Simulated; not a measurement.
A set of cells, compared by their lattice constants.

Cell A: Si (P6₃/mmc), 4 atoms in the cell; this is a structure built by hand that this text hasn't matched to a measured one, k-point mesh 12×12×6 on the run's own vectors.
```yaml
crystal:
  lattice:
    - [3.85146, 0.00000, 0.00000]
    - [-1.92573, 3.33546, 0.00000]
    - [0.00000, 0.00000, 6.36486]
  atoms:
    - { symbol: Si, position: [0.33333, 0.66667, 0.06295] }
    - { symbol: Si, position: [0.66667, 0.33333, 0.56295] }
    - { symbol: Si, position: [0.66667, 0.33333, 0.93705] }
    - { symbol: Si, position: [0.33333, 0.66667, 0.43705] }
```

Cell B: Si (P6₃/mmc), 8 atoms in the cell; this is a structure built by hand that this text hasn't matched to a measured one, k-point mesh 12×12×4 on the run's own vectors.
```
Si
1.0
    3.85889     0.00000     0.00000
   -1.92944     3.34189     0.00000
    0.00000     0.00000    12.67583
Si
8
Direct
  0.00000   0.00000   0.09326
  0.00000   0.00000   0.59326
  0.00000   0.00000   0.90674
  0.00000   0.00000   0.40674
  0.33333   0.66667   0.15591
  0.66667   0.33333   0.65591
  0.66667   0.33333   0.84409
  0.33333   0.66667   0.34409
```

Computed with an electronic-structure code (plane waves, PAW), the program's default PAW set. Each column's cells are at rest at that level. Cells are local rest points, mostly with their start's symmetry. The meshes named are those of the closing points. Distinct lengths of the conventional cell; for sheets those of the run's cell.

Values (Å):

```csv
cell,PBE,r2SCAN (own geometry)
A,"3.851, 6.365","3.832, 6.342"
B,"3.859, 12.676","3.840, 12.624"
```

With PBE the first length of B is slightly larger than that of A. With r2SCAN (own geometry) the first length of B exceeds that of A by 0.008 Å.

The program is an electronic-structure code.
